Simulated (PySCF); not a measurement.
The numbers are results of TPSSh-D3(BJ)/def2-TZVP // CAM-B3LYP-D3(BJ)/def2-TZVP run with PySCF, not measurements. Isolated molecules, 0 K electronic values unless said otherwise. Delta-SCF ions had no search for a lower state. Excitations are Tamm–Dancoff values on a coarser integration grid. The basis has no diffuse functions, so Rydberg states are missing or too high.

Reference species (SMILES): `C=C1CC1` (neutral, multiplicity 1).

```
Property                                 Result
--------------------------------------  -------
vertical ionisation energy (Delta-SCF)  9.60 eV
S1–T1 gap (TDA)                         2.20 eV
HOMO–LUMO gap                           6.51 eV
```

Changed species: `CCC#C`.

Problem. Predict the effect on the vertical ionisation energy (Delta-SCF), S1–T1 gap (TDA) and HOMO–LUMO gap.

Solution. the vertical ionisation energy (Delta-SCF) goes up by 0.38 eV, to 9.98 eV; the S1–T1 gap (TDA) falls by 0.81 eV, to 1.39 eV; the HOMO–LUMO gap increases by 1.14 eV, to 7.65 eV.
